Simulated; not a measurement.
Species: N2H4, charge 0, singlet. N2H4 (SMILES NN).
B3LYP-D3(BJ)/def2-TZVP minimum from the program:
```xyz
6

N     -0.0129     0.7139    -0.0827
N      0.0114    -0.7158    -0.0646
H      0.2269     1.1174     0.8176
H     -0.9512     1.0064    -0.3221
H     -0.2103    -1.0959     0.8505
H      0.9449    -1.0146    -0.3149
```
Charge 0, spin multiplicity 1.

Total energies in hartree. Radicals and triplets start from unrestricted determinants; spin-orbit coupling is neglected. Cores are frozen in correlated methods. No relativity. Where a partner has so few electrons that a lower coupled-cluster level is exact, that level stands in.

```csv
species,HF/cc-pVTZ,CCSD(T)/cc-pVTZ,HF/cc-pVQZ,CCSD(T)/cc-pVQZ,CCSDT(Q)/cc-pVTZ
"1: N2H4 (hydrazine, SMILES NN)",-111.22421,-111.69834,-111.23352,-111.73574,-111.69928
2: N (quartet),-54.40069,-54.51471,-54.40372,-54.52482,-54.51507
3: H (doublet),-0.49981,-0.49981,-0.49995,-0.49995,-0.49981
```

Task: Work out the enthalpy of formation at 298 K (by atomisation, with harmonic B3LYP-D3(BJ) thermal terms and the atoms' measured values of the G2/97 table; no spin-orbit terms) in kJ/mol: take Hartree-Fock from cc-pVQZ, extrapolate the CCSD(T) correlation energy as X^-3 (X = 3, 4), and add CCSDT(Q) - CCSD(T) in cc-pVTZ. The further terms named in the bracket sum to +0.73537 hartree. 1 hartree = 2625.5 kJ/mol.

Result: 
Species 1: correlation (64·(-0.50222) - 27·(-0.47413))/37 = -0.52272; step -0.00094; E1 = -111.23352 + (-0.52272) + (-0.00094) = -111.75718
Species 2: correlation (64·(-0.12110) - 27·(-0.11402))/37 = -0.12627; step -0.00036; E2 = -54.40372 + (-0.12627) + (-0.00036) = -54.53035
Species 3: correlation (64·(0.00000) - 27·(0.00000))/37 = 0.00000; step +0.00000; E3 = -0.49995 + (0.00000) + (+0.00000) = -0.49995
+1·E1 -2·E2 -4·E3 +0.73537 = 0.03869 hartree = 101.6 kJ/mol. Measured: 22.8 kcal/mol, 95.5 kJ/mol (Active Thermochemical Tables 1.112 (ions: stationary electron), as tabulated in the package chemicals). The composite differs from it by +6.1 kJ/mol; core, relativistic and spin-orbit terms are not in it.
